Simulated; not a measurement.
## What a trial cell of LiPN3 relaxes into

All numbers below come from DFT PBE, scalar-relativistic, plane waves, PAW. Cutoff 420 eV, Γ-centred k mesh, Gaussian smearing, collinear spin, first started from parallel moments.

The start puts LiPN3 on the cubic perovskite structure type (Pm-3m, No. 221), with Li in place of Sr, P in place of Ti, N in place of O, at a guessed volume.

```
CELL_PARAMETERS angstrom
3.63104 0.00000 0.00000
0.00000 3.63104 0.00000
0.00000 0.00000 3.63104
ATOMIC_POSITIONS crystal
Li 0.00000 0.00000 0.00000
P 0.50000 0.50000 0.50000
N 0.00000 0.50000 0.50000
N 0.50000 0.00000 0.50000
N 0.50000 0.50000 0.00000
```

Cell and atoms relax at zero pressure; the relaxation can't lower the symmetry of the start. After a coarse first stage the cell is made exact in the group found at 0.06 Å.

Energies over the elements count from the elements' standard structures at the same level (N₂ as a molecule), with no empirical corrections.

Question: Describe the relaxed structure.

Answer: It keeps Pm-3m (No. 221). The result still has the cubic perovskite structure. Conventional cell: a = 3.475 Å. Li is coordinated by 12 N at 2.46 Å; P has 6 N at 1.74 Å; around N lie 2 P at 1.74 Å.

```xyz
5
Lattice="3.4747 0.0000 0.0000 0.0000 3.4747 0.0000 0.0000 0.0000 3.4747" Properties=species:S:1:pos:R:3 pbc="T T T"
Li    0.0000    0.0000    0.0000
P     1.7374    1.7374    1.7374
N     0.0000    1.7374    1.7374
N     1.7374    0.0000    1.7374
N     1.7374    1.7374    0.0000
```

Question: What are its volume, energy, gap and moment?

Answer: The volume per atom is 8.39 Å³. The density is 3.16 g/cm³, the energy over the elements is 0.71 eV/atom and the gap on the 12×12×12 mesh is 0 eV (a metal). The net moment per atom is 0.00 μB. The largest site moment is 0.00 μB.

The final run used a 12×12×12 mesh on its 5-atom cell and 0.10 eV smearing. For metals, differences of a few meV/atom aren't resolved. A later test with randomly moved atoms lowered the energy by 19 meV/atom on a coarse mesh, so it isn't stable against such moves and is likely a saddle point held by symmetry. The steps took roughly 70 core-seconds in all.

Cost: 6 runs of about 13 core-minutes in all, on Arm Neoverse V1 (shared hosts).